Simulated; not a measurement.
Input for the program: R-CCSD(T)/aug-cc-pV(T+d)Z on SiH4 (SMILES [SiH4]). Files ending in .json are basis or fitting sets from the Basis Set Exchange.

Input:
```yaml
crystal:
  periodic: [false, false, false]
  atoms:
    - {symbol: Si, position_ang: [0.18319018, 0.13841816, 0.10814634]}
    - {symbol: H, position_ang: [-0.21476420, 0.16738880, -1.31923529]}
    - {symbol: H, position_ang: [-0.23661418, -1.15587201, 0.69274846]}
    - {symbol: H, position_ang: [-0.51448566, 1.23481046, 0.81859879]}
    - {symbol: H, position_ang: [1.64530193, 0.30294759, 0.22479007]}
basis:
  gaussian:
    orbitals: aug-cc-pV_T+d_Z.json
magnetization: {spin_polarized: false}
correlation: {method: ccsd_t, electrons: outside_noble_gas}
scf: {lower_state_search: off}
```

Output:

```
WARN dft: RAYON_NUM_THREADS=2 ignored (pool sized by the plan → 2); use --threads N
Functional definition: HF
these checks for a lower state are left out or cut short: stability, starts, cluster_reference, orbital_swaps, neighbouring_geometries, increment
integrals: 0.33 GiB planned
814 factors; integrals over basis functions are off by at most 1.4e-3 eV
mean field: 0.28 GiB planned
mean field evaluation 1: about -7925.0093 eV, gradient 1.0e1 eV
mean field evaluation 2: about -7925.0094 eV, gradient 1.0e1 eV
mean field evaluation 4: about -7925.6895 eV, gradient 3.8e-1 eV
mean field evaluation 8: about -7925.6903 eV, gradient 3.8e-5 eV
mean field -7925.69028308 eV, -291.2637456772 hartree, gradient 2.3e-6 eV, S^2 0.000000; 0 other end points of the search recorded, 0 dependent functions left out
5 core orbitals not correlated
reference -7925.69028308 eV, -291.2637456772 hartree; 4, 4 occupied and 138, 138 virtual orbitals, 814 factors
second order -3.96144488 eV of doubles, -0.00000000 eV of singles
coupled cluster: 0.81 GiB planned
cycle   1  -4.54091602 eV  change   -5.8e-1 eV  update   5.4e-2
cycle   2  -4.75780010 eV  change   -2.2e-1 eV  update   1.9e-2
cycle   3  -4.76325042 eV  change   -5.5e-3 eV  update   4.4e-3
cycle   4  -4.76152199 eV  change    1.7e-3 eV  update   1.5e-3
cycle   5  -4.76119821 eV  change    3.2e-4 eV  update   4.4e-4
cycle   6  -4.76119098 eV  change    7.2e-6 eV  update   1.0e-4
cycle   7  -4.76120381 eV  change   -1.3e-5 eV  update   2.4e-5
cycle   8  -4.76120851 eV  change   -4.7e-6 eV  update   5.8e-6
perturbative correction -0.10925918 eV, -0.0040152010 hartree
Total energy: -7930.56075078 eV, -291.4427320639 hartree
Checks for a lower state left out: stability, starts, cluster_reference, orbital_swaps, neighbouring_geometries, increment
```

Self-consistency was reached.

Cost: around 9 core-seconds (rough).
